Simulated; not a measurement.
Job for the program: U-PBE/cc-pVTZ on F2, a point of a bond scan (R = 2.095 Å).

Input:
```yaml
crystal:
  periodic: [false, false, false]
  atoms:
    - {symbol: F, position_ang: [-0.00000000, -0.00000000, -0.69823212]}
    - {symbol: F, position_ang: [0.00000000, 0.00000000, 1.39646424]}
basis:
  gaussian:
    orbitals: cc-pVTZ
hamiltonian:
  xc: {name: PBE}
magnetization: {spin_polarized: true, initial_magnetization: 0}
```

Output:

```
WARN dft: RAYON_NUM_THREADS=1 ignored (pool sized by the plan → 1); use --threads N
Functional definition: PBE
integrals: 0.01 GiB planned
292 factors; their error is unknown
mean field: 0.11 GiB planned
mean field evaluation 1: about -5423.6905 eV, gradient 7.8e0 eV
mean field evaluation 2: about -5421.6045 eV, gradient 1.2e1 eV
mean field evaluation 4: about -5423.7950 eV, gradient 3.0e0 eV
mean field evaluation 8: about -5421.2781 eV, gradient 1.5e1 eV
mean field evaluation 16: about -5423.7890 eV, gradient 1.2e-5 eV
mean field evaluation 32: about -5424.3352 eV, gradient 1.7e-3 eV
mean field evaluation 64: about -5424.1831 eV, gradient 7.5e-6 eV
mean field evaluation 96: about -5423.5457 eV, gradient 9.6e-2 eV
mean field evaluation 128: about -5423.7890 eV, gradient 6.5e-5 eV
mean field evaluation 160: about -5423.6085 eV, gradient 7.8e-1 eV
mean field evaluation 192: about -5423.1982 eV, gradient 1.0e0 eV
mean field evaluation 224: about -5424.1433 eV, gradient 3.1e0 eV
mean field evaluation 256: about -5423.4711 eV, gradient 4.8e0 eV
mean field -5424.33516011 eV, -199.3406403875 hartree, gradient 6.5e-6 eV, S^2 0.867822; 23 other end points of the search recorded, 0 dependent functions left out
reference -5424.33516592 eV, -199.3406406012 hartree; 9, 9 occupied and 51, 51 virtual orbitals, 292 factors
Total energy: -5424.33516592 eV, -199.3406406012 hartree
```

Self-consistency was reached. Its determinant has ⟨S²⟩ = 0.87, a mixture of spin states.

Cost: very roughly 7 core-seconds.
